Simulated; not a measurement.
# Smallest direct gap on the k points sampled of rock-salt MgSe at several levels of theory

No measured gap is used here.

| level (code) | value (eV) |
|---|---|
| LDA | [?] |
| PBE | [?] |
| PBEsol | 2.47 |
| PBEsol+SOC | 2.33 |
| RPBE | 2.73 |
| r²SCAN+SOC | [?] |
| B3LYP (VWN-RPA form) | 4.02 |
| HSE06+SOC | [?] |
| PBE0 | 4.22 |
| r²SCANh | 4.00 |
| Hartree–Fock | 10.13 |
| G0W0@PBE | 3.91 |

**Question.** Some entries are withheld; supply them.

**Answer.** 
- LDA, value (eV): 2.35
- PBE, value (eV): 2.57
- r²SCAN+SOC, value (eV): 3.35
- HSE06+SOC, value (eV): 3.42

Computed values are for a static lattice. Levels without +SOC have no spin–orbit coupling; where heavier elements are present it shifts gaps, mostly down, and can invert bands. Values are at the measured cell. Cutoffs and k meshes differ between the levels. The program's density-functional and Hartree–Fock values are scalar-relativistic unless marked +SOC, with PAW data made under PBE.
